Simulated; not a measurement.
Consider the formal loss of a carbene: `C=CCC(C)C` → `C=CC(C)C` + `[CH2]` (triplet).

Computed with an electronic-structure code on PBE0-D4/def2-TZVP structures; ΔE is electronic, products minus reactants. CCSD(T)/CBS adds triple-zeta CCSD(T) − MP2 to the extrapolated MP2 energy (def2 sets, frozen cores). This one scheme is used for every species. Triplets are unrestricted, without spin–orbit coupling. One conformer a species, not always the lowest.

```json
{"species": "`C=CCC(C)C`", "CCSD(T)/CBS(def2) energy (Eh)": "-235.53031"}
{"species": "`C=CC(C)C`", "CCSD(T)/CBS(def2) energy (Eh)": "-196.26951"}
{"species": "`[CH2]` (triplet)", "CCSD(T)/CBS(def2) energy (Eh)": "-39.09499"}
```

(1) Work out ΔE.

Largest T1 diagnostic among the species: 0.011.

Results:

(1) ΔE = (-196.26951) + (-39.09499) − (-235.53031) = 0.16581 Eh = +435.3 kJ/mol.

From PBE to PBE0 (25 % exact exchange), in def2-TZVPP and without D4, ΔE moves by −7.0 kJ/mol. In def2-TZVPP, CCSD(T) changes the Hartree–Fock value by +139.3 kJ/mol (the triples alone add +11.4 kJ/mol) and MP2 changes it by +152.6 kJ/mol.

Wall-clock times of runs on species here: CCSD(T)/def2-TZVPP single point (3 runs), 1 s to 17 min each. They ran on 2 to 4 threads of AMD EPYC 7R13 or Arm Neoverse V1, plus one NVIDIA H100 GPU for one of the runs. Shared hosts and GPUs; development build.
